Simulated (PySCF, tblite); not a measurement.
# NO radical: changes of charge, part 2 of 3

tblite 0.8.0 and PySCF 2.14.0. Atoms count from 0.

## 16. Single point (NO+ (triplet)): wB97X-D3(BJ)/ma-def2-TZVP

Geometry: PBE0-D3(BJ)/def2-SVP, that of another charge or spin state.

Job settings and geometry (Å):

```
{"job": {"kind": "sp", "xc": "wB97X", "basis": "ma-def2-TZVP", "d3": "d3bj", "grid": 2}, "charge": 1, "multiplicity": 3}
N      0.508188     0.062874     0.244657
O     -0.502673    -0.060337    -0.272950
```

Standard output:

```text
coarse grid: 2152 points
cycle   1  E = -129.1872107566  dE =  8.984e-01  |g| = 5.704e-01  |ddm| = 1.019e+00
cycle   2  E = -129.1045471759  dE =  8.266e-02  |g| = 8.538e-01  |ddm| = 6.433e-01
cycle   3  E = -129.3347789461  dE = -2.302e-01  |g| = 2.128e-01  |ddm| = 3.711e-01
cycle   4  E = -129.3484706602  dE = -1.369e-02  |g| = 2.252e-02  |ddm| = 8.732e-02
cycle   5  E = -129.3492076376  dE = -7.370e-04  |g| = 9.832e-03  |ddm| = 3.442e-02
cycle   6  E = -129.3495126878  dE = -3.051e-04  |g| = 6.231e-03  |ddm| = 2.050e-02
cycle   7  E = -129.3496902510  dE = -1.776e-04  |g| = 2.619e-03  |ddm| = 2.189e-02
cycle   8  E = -129.3497238796  dE = -3.363e-05  |g| = 1.316e-03  |ddm| = 9.844e-03
cycle   9  E = -129.3497318177  dE = -7.938e-06  |g| = 6.448e-04  |ddm| = 3.844e-03
final grid: 22200 points
cycle  10  E = -129.3497416010  dE = -9.351e-06  |g| = 4.143e-03  |ddm| = 9.999e-03
cycle  11  E = -129.3497311840  dE =  1.042e-05  |g| = 7.230e-03  |ddm| = 4.142e-03
cycle  12  E = -129.3497486328  dE = -1.745e-05  |g| = 6.589e-04  |ddm| = 2.739e-03
cycle  13  E = -129.3497495980  dE = -9.652e-07  |g| = 4.372e-04  |ddm| = 7.993e-04
cycle  14  E = -129.3497505679  dE = -9.699e-07  |g| = 1.902e-04  |ddm| = 1.348e-03
cycle  15  E = -129.3497507766  dE = -2.088e-07  |g| = 6.881e-05  |ddm| = 7.798e-04
cycle  16  E = -129.3497507961  dE = -1.946e-08  |g| = 3.156e-05  |ddm| = 2.162e-04
cycle  17  E = -129.3497508007  dE = -4.613e-09  |g| = 1.109e-05  |ddm| = 1.235e-04
converged SCF energy = -129.3497508007
```

It took 0.88 s on 1 thread of Arm Neoverse V2, shared host.

## 17. Changes of charge: wB97X-D3(BJ)/ma-def2-TZVP

This step combines the energies above: geometries from PBE0-D3(BJ)/def2-SVP, zero-point and thermal terms from PBE0-D3(BJ)/def2-SVP.

Job settings and geometry (Å):

```
{"job": {"kind": "rx", "dirs": [1], "geom": {"xc": "PBE0", "basis": "def2-SVP", "d3": "d3bj", "grid": 1}, "hess": 1, "level": {"xc": "wB97X", "basis": "ma-def2-TZVP", "d3": "d3bj", "solvents": ["dichloromethane"]}}, "charge": 0, "multiplicity": 2}
N      0.508188     0.062874     0.244657
O     -0.502673    -0.060337    -0.272950
```

Output (the driver's rows laid out field by field):

```text
ionisation and electron attachment, wB97X-D3(BJ)/ma-def2-TZVP // PBE0-D3(BJ)/def2-SVP

row 1
  change                  oxidation
  charge                  1
  multiplicity            1
  vertical_ev             10.0622
  vertical_s2             0.0
  formula                 NO
  smiles                  N#[O+]
  kept                    yes
  pieces                  1
  point_group             Cinfv
  adiabatic_electronic_ev 9.5362
  adiabatic_ev            9.5663
  free_energy_ev          9.6057
  s2                      0.0
  bonds_moved             0 1 1.142 1.06
  charge_moved            0 N 0.571; 1 O 0.429
  vertical_back_ev        9.067
  relaxation_parent_ev    0.4692
  relaxation_ion_ev       0.526
  reorganisation_ev       0.9952
  solution                solvent dichloromethane, absolute_potential_v 6.4685, solvation_parent_kj -1.76, solvation_ion_kj -304.45

row 2
  change                  oxidation
  charge                  1
  multiplicity            3
  vertical_ev             16.8737
  vertical_s2             2.015
  not_relaxed             yes
```

Run time: 9.8 s. Hardware: 1 thread of Arm Neoverse V2, shared host.

Energy taken up on oxidation, or given off on reduction (eV; adiabatic with zero-point energy):

| change | product | vertical | adiabatic | free energy | reorganisation | ⟨S²⟩ |
| --- | --- | --- | --- | --- | --- | --- |
| oxidation (multiplicity 1) | N#[O+] | 10.06 | 9.57 | 9.61 | 1.00 | 0.00 |
| oxidation (multiplicity 3) | – | 16.87 | – | – | – | – |

On oxidation to multiplicity 1 charge changes most on N0 (+0.57 e), O1 (+0.43 e); the bond N0–O1 goes from 1.142 to 1.060 Å; the absolute potential is 6.47 V in dichloromethane.

## 18. Single point (NO radical): BLYP-D3(BJ)/6-31+G*

Geometry: PBE0-D3(BJ)/def2-SVP.

Job settings and geometry (Å):

```
{"job": {"kind": "sp", "xc": "BLYP", "basis": "6-31+G*", "d3": "d3bj", "grid": 2}, "charge": 0, "multiplicity": 2}
N      0.508188     0.062874     0.244657
O     -0.502673    -0.060337    -0.272950
```

Standard output:

```text
coarse grid: 2152 points
cycle   1  E = -129.8617400668  dE =  3.087e-01  |g| = 3.452e-01  |ddm| = 1.268e+00
cycle   2  E = -129.3837548664  dE =  4.780e-01  |g| = 1.169e+00  |ddm| = 7.885e-01
cycle   3  E = -129.9050063440  dE = -5.213e-01  |g| = 4.680e-02  |ddm| = 6.302e-01
cycle   4  E = -129.9058884850  dE = -8.821e-04  |g| = 9.316e-03  |ddm| = 4.486e-02
cycle   5  E = -129.9059204260  dE = -3.194e-05  |g| = 3.658e-03  |ddm| = 1.160e-02
cycle   6  E = -129.9059271999  dE = -6.774e-06  |g| = 3.680e-04  |ddm| = 3.969e-03
final grid: 22200 points
cycle   7  E = -129.8841297917  dE =  2.890e-06  |g| = 4.065e-03  |ddm| = 4.988e-03
cycle   8  E = -129.8840617730  dE =  6.802e-05  |g| = 1.412e-02  |ddm| = 9.331e-03
cycle   9  E = -129.8841357847  dE = -7.401e-05  |g| = 2.820e-04  |ddm| = 7.388e-03
cycle  10  E = -129.8841358182  dE = -3.342e-08  |g| = 6.167e-05  |ddm| = 2.601e-04
cycle  11  E = -129.8841358200  dE = -1.811e-09  |g| = 9.362e-06  |ddm| = 5.395e-05
converged SCF energy = -129.8841358200
```

Wall time 0.39 s (1 thread of Arm Neoverse V2, shared host).

## 19. Single point (NO+): BLYP-D3(BJ)/6-31+G*

Geometry: PBE0-D3(BJ)/def2-SVP, that of another charge or spin state.

Job settings and geometry (Å):

```
{"job": {"kind": "sp", "xc": "BLYP", "basis": "6-31+G*", "d3": "d3bj", "grid": 2}, "charge": 1, "multiplicity": 1}
N      0.508188     0.062874     0.244657
O     -0.502673    -0.060337    -0.272950
```

Standard output:

```text
coarse grid: 2152 points
cycle   1  E = -129.4285072323  dE =  7.419e-01  |g| = 7.055e-01  |ddm| = 1.650e+00
cycle   2  E = -128.1509069978  dE =  1.278e+00  |g| = 2.679e+00  |ddm| = 1.648e+00
cycle   3  E = -129.5238727730  dE = -1.373e+00  |g| = 3.442e-01  |ddm| = 1.426e+00
cycle   4  E = -129.5448064922  dE = -2.093e-02  |g| = 1.575e-02  |ddm| = 1.803e-01
cycle   5  E = -129.5448511994  dE = -4.471e-05  |g| = 5.665e-03  |ddm| = 1.716e-02
cycle   6  E = -129.5448567230  dE = -5.524e-06  |g| = 6.375e-04  |ddm| = 3.990e-03
final grid: 22200 points
cycle   7  E = -129.5229798799  dE =  2.553e-06  |g| = 5.769e-03  |ddm| = 7.342e-03
cycle   8  E = -129.5228634981  dE =  1.164e-04  |g| = 2.636e-02  |ddm| = 1.483e-02
cycle   9  E = -129.5229856411  dE = -1.221e-04  |g| = 5.106e-04  |ddm| = 1.232e-02
cycle  10  E = -129.5229856903  dE = -4.925e-08  |g| = 1.164e-04  |ddm| = 3.189e-04
cycle  11  E = -129.5229856929  dE = -2.611e-09  |g| = 2.003e-06  |ddm| = 6.172e-05
converged SCF energy = -129.5229856929
```

It took 0.28 s on 1 thread of Arm Neoverse V2, shared host.

## 20. Single point (NO radical): BLYP-D3(BJ)/6-31+G*

Geometry: PBE0-D3(BJ)/def2-SVP, that of another charge or spin state.

Job settings and geometry (Å):

```
{"job": {"kind": "sp", "xc": "BLYP", "basis": "6-31+G*", "d3": "d3bj", "grid": 2}, "charge": 0, "multiplicity": 2}
N      0.473487     0.053102     0.214971
O     -0.462690    -0.048005    -0.271612
```

Standard output:

```text
coarse grid: 2152 points
cycle   1  E = -129.8489217459  dE =  5.057e-01  |g| = 2.865e-01  |ddm| = 1.360e+00
cycle   2  E = -129.6574695144  dE =  1.915e-01  |g| = 7.819e-01  |ddm| = 5.684e-01
cycle   3  E = -129.8763728081  dE = -2.189e-01  |g| = 4.384e-02  |ddm| = 4.349e-01
cycle   4  E = -129.8771758094  dE = -8.030e-04  |g| = 7.498e-03  |ddm| = 4.553e-02
cycle   5  E = -129.8771986100  dE = -2.280e-05  |g| = 3.578e-03  |ddm| = 1.216e-02
cycle   6  E = -129.8772046941  dE = -6.084e-06  |g| = 2.438e-04  |ddm| = 4.421e-03
final grid: 22200 points
cycle   7  E = -129.8553690752  dE =  1.244e-06  |g| = 3.403e-03  |ddm| = 5.767e-03
cycle   8  E = -129.8553393065  dE =  2.977e-05  |g| = 9.685e-03  |ddm| = 7.054e-03
cycle   9  E = -129.8553732541  dE = -3.395e-05  |g| = 3.942e-04  |ddm| = 5.202e-03
cycle  10  E = -129.8553733245  dE = -7.040e-08  |g| = 3.230e-05  |ddm| = 4.539e-04
cycle  11  E = -129.8553733250  dE = -5.180e-10  |g| = 7.301e-06  |ddm| = 3.435e-05
converged SCF energy = -129.8553733250
```

Wall time 0.38 s (1 thread of Arm Neoverse V2, shared host).

## 21. Single point (NO+, N#[O+]): BLYP-D3(BJ)/6-31+G*

Geometry: PBE0-D3(BJ)/def2-SVP.

Job settings and geometry (Å):

```
{"job": {"kind": "sp", "xc": "BLYP", "basis": "6-31+G*", "d3": "d3bj", "grid": 2}, "charge": 1, "multiplicity": 1}
N      0.473487     0.053102     0.214971
O     -0.462690    -0.048005    -0.271612
```

Standard output:

```text
coarse grid: 2152 points
cycle   1  E = -129.4730281013  dE =  8.816e-01  |g| = 5.802e-01  |ddm| = 1.719e+00
cycle   2  E = -128.9783544085  dE =  4.947e-01  |g| = 1.800e+00  |ddm| = 1.158e+00
cycle   3  E = -129.5376666700  dE = -5.593e-01  |g| = 2.605e-01  |ddm| = 9.486e-01
cycle   4  E = -129.5497374903  dE = -1.207e-02  |g| = 8.631e-03  |ddm| = 1.465e-01
cycle   5  E = -129.5497488037  dE = -1.131e-05  |g| = 2.369e-03  |ddm| = 1.097e-02
cycle   6  E = -129.5497500028  dE = -1.199e-06  |g| = 3.009e-04  |ddm| = 2.290e-03
final grid: 22200 points
cycle   7  E = -129.5277465134  dE =  6.541e-06  |g| = 7.581e-03  |ddm| = 9.042e-03
cycle   8  E = -129.5276223113  dE =  1.242e-04  |g| = 2.787e-02  |ddm| = 1.681e-02
cycle   9  E = -129.5277564442  dE = -1.341e-04  |g| = 3.961e-04  |ddm| = 1.324e-02
cycle  10  E = -129.5277564773  dE = -3.310e-08  |g| = 5.541e-05  |ddm| = 3.049e-04
cycle  11  E = -129.5277564779  dE = -5.946e-10  |g| = 1.773e-06  |ddm| = 3.171e-05
converged SCF energy = -129.5277564779
```

Wall time 0.28 s (1 thread of Arm Neoverse V2, shared host).

## 22. Single point (NO radical): BLYP-D3(BJ)/6-31+G* in acetonitrile

Geometry: PBE0-D3(BJ)/def2-SVP.

Job settings and geometry (Å):

```
{"job": {"kind": "sp", "xc": "BLYP", "basis": "6-31+G*", "d3": "d3bj", "grid": 2, "solvent": "acetonitrile"}, "charge": 0, "multiplicity": 2}
N      0.508188     0.062874     0.244657
O     -0.502673    -0.060337    -0.272950
```

Standard output:

```text
final grid: 22200 points
cycle   1  E = -129.8117627202  dE =  1.260e-02  |g| = 3.810e-01  |ddm| = 8.304e-01
cycle   2  E = -129.7970345179  dE =  1.473e-02  |g| = 4.320e-01  |ddm| = 7.964e-01
cycle   3  E = -129.8567560502  dE = -5.972e-02  |g| = 2.776e-01  |ddm| = 4.110e-01
cycle   4  E = -129.8849400542  dE = -2.818e-02  |g| = 1.537e-02  |ddm| = 1.535e-01
cycle   5  E = -129.8850468612  dE = -1.068e-04  |g| = 5.499e-04  |ddm| = 1.264e-02
cycle   6  E = -129.8850472473  dE = -3.861e-07  |g| = 1.767e-04  |ddm| = 1.088e-03
cycle   7  E = -129.8850472883  dE = -4.095e-08  |g| = 7.698e-05  |ddm| = 4.026e-04
cycle   8  E = -129.8850472959  dE = -7.693e-09  |g| = 1.829e-05  |ddm| = 3.038e-04
converged SCF energy = -129.8850472959
```

Run time: 0.34 s. Hardware: 1 thread of Arm Neoverse V2, shared host.

## 23. Single point (NO+, N#[O+]): BLYP-D3(BJ)/6-31+G* in acetonitrile

Geometry: PBE0-D3(BJ)/def2-SVP.

Job settings and geometry (Å):

```
{"job": {"kind": "sp", "xc": "BLYP", "basis": "6-31+G*", "d3": "d3bj", "grid": 2, "solvent": "acetonitrile"}, "charge": 1, "multiplicity": 1}
N      0.473487     0.053102     0.214971
O     -0.462690    -0.048005    -0.271612
```

Standard output:

```text
final grid: 22200 points
cycle   1  E = -129.6548598846  dE = -9.517e-05  |g| = 8.979e-03  |ddm| = 8.764e-02
cycle   2  E = -129.6547542701  dE =  1.056e-04  |g| = 2.618e-02  |ddm| = 1.704e-02
cycle   3  E = -129.6548736960  dE = -1.194e-04  |g| = 2.877e-03  |ddm| = 1.374e-02
cycle   4  E = -129.6548751688  dE = -1.473e-06  |g| = 1.520e-04  |ddm| = 1.455e-03
cycle   5  E = -129.6548751742  dE = -5.372e-09  |g| = 1.140e-05  |ddm| = 1.605e-04
converged SCF energy = -129.6548751742
```

Run time: 0.17 s. Hardware: 1 thread of Arm Neoverse V2, shared host.

## 24. Single point (NO+ (triplet)): BLYP-D3(BJ)/6-31+G*

Geometry: PBE0-D3(BJ)/def2-SVP, that of another charge or spin state.

Job settings and geometry (Å):

```
{"job": {"kind": "sp", "xc": "BLYP", "basis": "6-31+G*", "d3": "d3bj", "grid": 2}, "charge": 1, "multiplicity": 3}
N      0.508188     0.062874     0.244657
O     -0.502673    -0.060337    -0.272950
```

Standard output:

```text
coarse grid: 2152 points
cycle   1  E = -129.1440885621  dE =  1.026e+00  |g| = 5.596e-01  |ddm| = 1.336e+00
cycle   2  E = -127.3194599222  dE =  1.825e+00  |g| = 2.088e+00  |ddm| = 1.466e+00
cycle   3  E = -129.2727071577  dE = -1.953e+00  |g| = 2.765e-01  |ddm| = 1.274e+00
cycle   4  E = -129.3011364681  dE = -2.843e-02  |g| = 2.511e-02  |ddm| = 1.784e-01
cycle   5  E = -129.3014218320  dE = -2.854e-04  |g| = 5.027e-03  |ddm| = 2.423e-02
cycle   6  E = -129.3014366658  dE = -1.483e-05  |g| = 2.851e-03  |ddm| = 5.328e-03
cycle   7  E = -129.3014432820  dE = -6.616e-06  |g| = 6.046e-04  |ddm| = 3.954e-03
final grid: 22200 points
cycle   8  E = -129.2795042197  dE = -3.702e-06  |g| = 2.377e-03  |ddm| = 6.069e-03
cycle   9  E = -129.2794594700  dE =  4.475e-05  |g| = 1.104e-02  |ddm| = 7.373e-03
cycle  10  E = -129.2795065989  dE = -4.713e-05  |g| = 2.910e-04  |ddm| = 5.957e-03
cycle  11  E = -129.2795066471  dE = -4.823e-08  |g| = 1.367e-04  |ddm| = 3.906e-04
cycle  12  E = -129.2795066558  dE = -8.646e-09  |g| = 8.631e-05  |ddm| = 1.480e-04
converged SCF energy = -129.2795066558
```

Wall time 0.39 s (1 thread of Arm Neoverse V2, shared host).

## 25. Changes of charge: BLYP-D3(BJ)/6-31+G*

This step combines the energies above: geometries from PBE0-D3(BJ)/def2-SVP, zero-point and thermal terms from PBE0-D3(BJ)/def2-SVP.

Job settings and geometry (Å):

```
{"job": {"kind": "rx", "dirs": [1], "geom": {"xc": "PBE0", "basis": "def2-SVP", "d3": "d3bj", "grid": 1}, "hess": 1, "level": {"xc": "BLYP", "basis": "6-31+G*", "d3": "d3bj", "solvents": ["acetonitrile"]}}, "charge": 0, "multiplicity": 2}
N      0.508188     0.062874     0.244657
O     -0.502673    -0.060337    -0.272950
```

Output (the driver's rows laid out field by field):

```text
ionisation and electron attachment, BLYP-D3(BJ)/6-31+G* // PBE0-D3(BJ)/def2-SVP

row 1
  change                  oxidation
  charge                  1
  multiplicity            1
  vertical_ev             9.8274
  vertical_s2             0.0
  formula                 NO
  smiles                  N#[O+]
  kept                    yes
  pieces                  1
  point_group             Cinfv
  adiabatic_electronic_ev 9.6976
  adiabatic_ev            9.7276
  free_energy_ev          9.7671
  s2                      0.0
  bonds_moved             0 1 1.142 1.06
  charge_moved            0 N 0.573; 1 O 0.427
  vertical_back_ev        8.9149
  relaxation_parent_ev    0.7827
  relaxation_ion_ev       0.1298
  reorganisation_ev       0.9125
  solution                solvent acetonitrile, absolute_potential_v 6.3328, solvation_parent_kj -2.39, solvation_ion_kj -333.75

row 2
  change                  oxidation
  charge                  1
  multiplicity            3
  vertical_ev             16.4528
  vertical_s2             2.006
```

Wall time 2.4 s (1 thread of Arm Neoverse V2, shared host).

Energy taken up on oxidation, or given off on reduction (eV; adiabatic with zero-point energy):

| change | product | vertical | adiabatic | free energy | reorganisation | ⟨S²⟩ |
| --- | --- | --- | --- | --- | --- | --- |
| oxidation (multiplicity 1) | N#[O+] | 9.83 | 9.73 | 9.77 | 0.91 | 0.00 |
| oxidation (multiplicity 3) | – | 16.45 | – | – | – | – |

On oxidation to multiplicity 1 charge changes most on N0 (+0.57 e), O1 (+0.43 e); the bond N0–O1 goes from 1.142 to 1.060 Å; the absolute potential is 6.33 V in acetonitrile.

## 26. Single point (NO radical): BP86-D3(BJ)/6-31+G*

Geometry: PBE0-D3(BJ)/def2-SVP.

Job settings and geometry (Å):

```
{"job": {"kind": "sp", "xc": "BP86", "basis": "6-31+G*", "d3": "d3bj", "grid": 2}, "charge": 0, "multiplicity": 2}
N      0.508188     0.062874     0.244657
O     -0.502673    -0.060337    -0.272950
```

Standard output:

```text
coarse grid: 2152 points
cycle   1  E = -129.8802815508  dE =  3.049e-01  |g| = 3.270e-01  |ddm| = 1.264e+00
cycle   2  E = -129.4619923335  dE =  4.183e-01  |g| = 1.095e+00  |ddm| = 7.426e-01
cycle   3  E = -129.9193611058  dE = -4.574e-01  |g| = 4.461e-02  |ddm| = 5.915e-01
cycle   4  E = -129.9201523696  dE = -7.913e-04  |g| = 8.991e-03  |ddm| = 4.115e-02
cycle   5  E = -129.9201835275  dE = -3.116e-05  |g| = 3.321e-03  |ddm| = 1.125e-02
cycle   6  E = -129.9201891182  dE = -5.591e-06  |g| = 3.007e-04  |ddm| = 3.468e-03
final grid: 22200 points
cycle   7  E = -129.8982490390  dE =  1.022e-05  |g| = 6.663e-03  |ddm| = 6.021e-03
cycle   8  E = -129.8980736157  dE =  1.754e-04  |g| = 2.272e-02  |ddm| = 1.507e-02
cycle   9  E = -129.8982649126  dE = -1.913e-04  |g| = 3.652e-04  |ddm| = 1.196e-02
cycle  10  E = -129.8982649743  dE = -6.169e-08  |g| = 6.166e-05  |ddm| = 3.077e-04
cycle  11  E = -129.8982649768  dE = -2.465e-09  |g| = 1.743e-05  |ddm| = 7.360e-05
converged SCF energy = -129.8982649768
```

It took 0.38 s on 1 thread of Arm Neoverse V2, shared host.

## 27. Single point (NO+): BP86-D3(BJ)/6-31+G*

Geometry: PBE0-D3(BJ)/def2-SVP, that of another charge or spin state.

Job settings and geometry (Å):

```
{"job": {"kind": "sp", "xc": "BP86", "basis": "6-31+G*", "d3": "d3bj", "grid": 2}, "charge": 1, "multiplicity": 1}
N      0.508188     0.062874     0.244657
O     -0.502673    -0.060337    -0.272950
```

Standard output:

```text
coarse grid: 2152 points
cycle   1  E = -129.4422750049  dE =  7.429e-01  |g| = 6.881e-01  |ddm| = 1.654e+00
cycle   2  E = -128.2910223191  dE =  1.151e+00  |g| = 2.562e+00  |ddm| = 1.582e+00
cycle   3  E = -129.5337559760  dE = -1.243e+00  |g| = 3.448e-01  |ddm| = 1.366e+00
cycle   4  E = -129.5547301548  dE = -2.097e-02  |g| = 1.364e-02  |ddm| = 1.773e-01
cycle   5  E = -129.5547640209  dE = -3.387e-05  |g| = 3.833e-03  |ddm| = 1.255e-02
cycle   6  E = -129.5547666193  dE = -2.598e-06  |g| = 3.224e-04  |ddm| = 2.970e-03
final grid: 22200 points
cycle   7  E = -129.5325723619  dE =  1.778e-05  |g| = 1.167e-02  |ddm| = 8.853e-03
cycle   8  E = -129.5321025378  dE =  4.698e-04  |g| = 5.293e-02  |ddm| = 2.973e-02
cycle   9  E = -129.5325956336  dE = -4.931e-04  |g| = 6.005e-04  |ddm| = 2.479e-02
cycle  10  E = -129.5325957037  dE = -7.008e-08  |g| = 4.813e-05  |ddm| = 3.297e-04
cycle  11  E = -129.5325957042  dE = -4.356e-10  |g| = 3.176e-06  |ddm| = 2.947e-05
converged SCF energy = -129.5325957042
```

Wall time 0.28 s (1 thread of Arm Neoverse V2, shared host).

## 28. Single point (NO radical): BP86-D3(BJ)/6-31+G*

Geometry: PBE0-D3(BJ)/def2-SVP, that of another charge or spin state.

Job settings and geometry (Å):

```
{"job": {"kind": "sp", "xc": "BP86", "basis": "6-31+G*", "d3": "d3bj", "grid": 2}, "charge": 0, "multiplicity": 2}
N      0.473487     0.053102     0.214971
O     -0.462690    -0.048005    -0.271612
```

Standard output:

```text
coarse grid: 2152 points
cycle   1  E = -129.8673022021  dE =  5.039e-01  |g| = 2.690e-01  |ddm| = 1.350e+00
cycle   2  E = -129.7046578249  dE =  1.626e-01  |g| = 7.217e-01  |ddm| = 5.258e-01
cycle   3  E = -129.8916143231  dE = -1.870e-01  |g| = 4.097e-02  |ddm| = 4.018e-01
cycle   4  E = -129.8923158997  dE = -7.016e-04  |g| = 5.678e-03  |ddm| = 4.062e-02
cycle   5  E = -129.8923288364  dE = -1.294e-05  |g| = 2.689e-03  |ddm| = 8.534e-03
cycle   6  E = -129.8923322680  dE = -3.432e-06  |g| = 2.348e-04  |ddm| = 3.297e-03
final grid: 22200 points
cycle   7  E = -129.8703943703  dE =  5.099e-06  |g| = 5.185e-03  |ddm| = 6.096e-03
cycle   8  E = -129.8703261302  dE =  6.824e-05  |g| = 1.470e-02  |ddm| = 1.045e-02
cycle   9  E = -129.8704038465  dE = -7.772e-05  |g| = 1.326e-04  |ddm| = 7.837e-03
cycle  10  E = -129.8704038547  dE = -8.241e-09  |g| = 1.495e-05  |ddm| = 1.213e-04
converged SCF energy = -129.8704038547
```

It took 0.34 s on 1 thread of Arm Neoverse V2, shared host.

## 29. Single point (NO+, N#[O+]): BP86-D3(BJ)/6-31+G*

Geometry: PBE0-D3(BJ)/def2-SVP.

Job settings and geometry (Å):

```
{"job": {"kind": "sp", "xc": "BP86", "basis": "6-31+G*", "d3": "d3bj", "grid": 2}, "charge": 1, "multiplicity": 1}
N      0.473487     0.053102     0.214971
O     -0.462690    -0.048005    -0.271612
```

Standard output:

```text
coarse grid: 2152 points
cycle   1  E = -129.4856597569  dE =  8.856e-01  |g| = 5.669e-01  |ddm| = 1.719e+00
cycle   2  E = -129.0561822311  dE =  4.295e-01  |g| = 1.691e+00  |ddm| = 1.107e+00
cycle   3  E = -129.5476528806  dE = -4.915e-01  |g| = 2.700e-01  |ddm| = 9.061e-01
cycle   4  E = -129.5604930302  dE = -1.284e-02  |g| = 6.752e-03  |ddm| = 1.460e-01
cycle   5  E = -129.5605002154  dE = -7.185e-06  |g| = 2.034e-03  |ddm| = 7.400e-03
final grid: 22200 points
cycle   6  E = -129.5382276795  dE =  2.993e-05  |g| = 1.446e-02  |ddm| = 1.046e-02
cycle   7  E = -129.5377801863  dE =  4.475e-04  |g| = 5.284e-02  |ddm| = 3.192e-02
cycle   8  E = -129.5382636643  dE = -4.835e-04  |g| = 1.774e-04  |ddm| = 2.508e-02
cycle   9  E = -129.5382636706  dE = -6.305e-09  |g| = 3.708e-05  |ddm| = 1.748e-04
converged SCF energy = -129.5382636706
```

It took 0.25 s on 1 thread of Arm Neoverse V2, shared host.

## 30. Single point (NO radical): BP86-D3(BJ)/6-31+G* in water

Geometry: PBE0-D3(BJ)/def2-SVP.

Job settings and geometry (Å):

```
{"job": {"kind": "sp", "xc": "BP86", "basis": "6-31+G*", "d3": "d3bj", "grid": 2, "solvent": "water"}, "charge": 0, "multiplicity": 2}
N      0.508188     0.062874     0.244657
O     -0.502673    -0.060337    -0.272950
```

Standard output:

```text
final grid: 22200 points
cycle   1  E = -129.8380259375  dE =  6.684e-05  |g| = 3.498e-01  |ddm| = 7.786e-01
cycle   2  E = -129.8283050063  dE =  9.721e-03  |g| = 3.898e-01  |ddm| = 7.060e-01
cycle   3  E = -129.8738606952  dE = -4.556e-02  |g| = 2.621e-01  |ddm| = 3.738e-01
cycle   4  E = -129.8991035747  dE = -2.524e-02  |g| = 1.167e-02  |ddm| = 1.436e-01
cycle   5  E = -129.8991667826  dE = -6.321e-05  |g| = 4.914e-04  |ddm| = 9.573e-03
cycle   6  E = -129.8991670817  dE = -2.992e-07  |g| = 1.849e-04  |ddm| = 1.077e-03
cycle   7  E = -129.8991671233  dE = -4.156e-08  |g| = 7.264e-05  |ddm| = 4.086e-04
cycle   8  E = -129.8991671311  dE = -7.822e-09  |g| = 1.752e-05  |ddm| = 3.354e-04
converged SCF energy = -129.8991671311
```

Run time: 0.34 s. Hardware: 1 thread of Arm Neoverse V2, shared host.

(Part 2 of 3 ends here.)
